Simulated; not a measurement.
in.yaml

```yaml
crystal:
  periodic: [false, false, false]
  atoms:
    - {symbol: Al, position_ang: [0.000000, 0.000000, -0.059528]}
    - {symbol: Al, position_ang: [0.000000, 0.000000, -2.419944]}
    - {symbol: H, position_ang: [0.000000, 0.000000, 2.479472]}
basis:
  gaussian: {orbitals: 6-31G}
magnetization: {spin_polarized: false, initial_magnetization: 3}
correlation: {method: fic_mrcisd_q, electrons: all, active_space: {window: {electrons: 5, orbitals: 5}, states: [{multiplicity: 4, weights: [1, 1]}], root: 2}}
```

```sh
$ dft run in.yaml --threads 1 --pin off --events-out ev --progress --plain --max-ram 2393MiB
```

(1) One thing in this input was set wrong on purpose, beside settings that are merely unusual. What is the gravest fault, and what does the program do?

Answers

(1) Root beyond the states. How the run ends: refused.
```
Error: the active space averages no state 2, counted from zero
```

Cost: the run behind this (3 atoms in its input) lasted 0.07 s of wall time on one thread of Intel Xeon at 2.5 GHz. The host was shared, so the time is rough. The program was a development build.
